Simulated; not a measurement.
Zinc-blende AlP was calculated with r²SCAN0 (plane waves, PAW).

Run with plane-wave cutoff 520 eV, 8×8×8 k mesh, Fermi–Dirac smearing 0.01 eV, scalar-relativistic PAW data made under PBE.

The cell is scaled about its equilibrium volume:

```
V (Å³/atom)  P (GPa)  direct gap at Γ (eV)  smallest gap on the k mesh (eV)
-----------  -------  --------------------  -------------------------------
19.322          5.53                 5.802                            3.031
19.830          2.64                 5.548                            3.080
20.339          0.09                 5.302                            3.124
20.565         -0.94                 5.194                            3.143
20.847         -2.16                 5.063                            3.165
21.356         -4.14                 4.831                            3.202
```

The fundamental gap (3.13 eV at the equilibrium volume, on the SCF mesh) lies elsewhere than Γ–Γ.
